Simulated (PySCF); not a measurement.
**Telling isomers of C5H6O apart by NMR**

All values are calculated (PySCF 2.14.0 with density-fitted response routines): couplings computed with B3LYP/pcJ-1 (spin–dipole term left out of most H,H and C,H couplings), GIAO PBE0/pcSseg-1 shieldings, PBE0-D3(BJ)/def2-SVP structure. A single conformation, fast rotation and ring inversion assumed for equivalent nuclei, no solvent model, no relativistic terms.

References, each an isolated molecule treated in the same way: ¹H (σ = 31.27 ppm) and ¹³C (σ = 184.41 ppm) against TMS. Multiplet labels drop J under 1 Hz and among equivalent protons, and merge close values. Unscaled 3J(H,H) run several per cent high. Shifts are as computed. Against solution values, carbons near 30 ppm lie about +2 ppm off and those near 130 ppm about +5 ppm. Of 1211 compounds with measured shifts, 218 miss one by over three times the rms of a fit or turn the order of signals round; such compounds aren't used in these exercises.

(1) Tabulate the signals of `O=C1C=CCC1`, `C=C=CC(C)=O` and their relative energies.

(2) What is the quickest way to tell O=C1C=CCC1 from C=C=CC(C)=O?

## Answers

(1) 
```json
{"SMILES": "O=C1C=CCC1", "carbon types": "1×C 2×CH 2×CH2", "δC": "208.3, 172.5, 142.9, 34.4, 31.4", "δH": "7.73 (dt, 1H), 6.32 (dt, 1H), 2.54 (m, 2H), 2.11 (m, 2H)", "E rel. (kcal/mol)": "0.0"}
{"SMILES": "C=C=CC(C)=O", "carbon types": "2×C 1×CH 1×CH2 1×CH3", "δC": "231.7, 198.3, 101.2, 83.1, 28.8", "δH": "5.78 (t, 1H), 5.37 (d, 2H), 2.23 (s, 3H)", "E rel. (kcal/mol)": "31.2"}
```

Energies are electronic energies at PBE0/pcSseg-1 on these geometries, without zero-point or thermal terms, each for the one conformer computed, which needn't be the lowest.

(2) Both give the same number of carbon signals, but DEPT or the intensities differ. The first has a β carbon of a C=C–C=O unit (CH) at 172.5 ppm, the second a methyl carbon α to a carbonyl (CH3) at 28.8 ppm. Their most deshielded carbons lie at 208.3 and 231.7 ppm. In the proton spectra the most deshielded non-exchanging signals are 7.73 (dt, J = 6.5, 3.6 Hz, 1H) and 5.78 (t, J = 8.8 Hz, 1H).

Wall-clock times with 12 atoms in the input: PBE0/pcSseg-1 NMR shielding (2 runs), 9.6 to 10 s each; B3LYP/pcJ-1 indirect spin-spin coupling (2 runs), 20 to 24 s each. They ran on one thread (processor not recorded). Each time covers all that its run computed.
